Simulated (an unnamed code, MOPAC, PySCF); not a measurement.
System: CHF$_{3}$, charge 0, multiplicity 1. SMILES: FC(F)F
Geometry from a B3LYP-D3(BJ)/def2-TZVP (unnamed code) optimisation:
```
C
F 1 1.3402
F 1 1.3402 2 108.50
F 1 1.3402 2 108.50 3 117.69
H 1 1.0903 2 110.43 4 121.16
```

Wanted: vertical ionisation energy to the doublet, in eV. Conventions: non-relativistic; 6-311+G** with 5d; frozen cores in correlated levels; no dispersion term unless named; open shells spin-unrestricted; each state is the SCF solution reached for its charge and spin; no spin-orbit coupling; 6-31G* and kin with 6d, 5d where marked. First-principles rows: single points at B3LYP-D3(BJ) geometries (unnamed code). Semi-empirical rows: differences of heats of formation at the shared geometry for vertical values.

```
level               program  vertical ionisation energy to the doublet (eV)
------------------  -------  ----------------------------------------------
PM3                   MOPAC                                           13.99
PM6                   MOPAC                                           14.02
HF/6-311+G**        unnamed                                           14.68
PBE/6-311+G**       unnamed                                           13.84
M06-2X/6-31G* (5d)    PySCF                                           14.60
MP2/6-311+G**       unnamed                                           15.99
wB97M-V/def2-TZVPD  unnamed                                           14.57
```

No value to compare with is used here. The 6 habitual levels span 13.84 (PBE/6-311+G**) to 15.99 eV (MP2/6-311+G**); wB97M-V/def2-TZVPD gives 14.57.

The levels are drawn from those run, B3LYP/6-31G* more often than the rest, none by its result; runs whose electronic state is in doubt are left out.
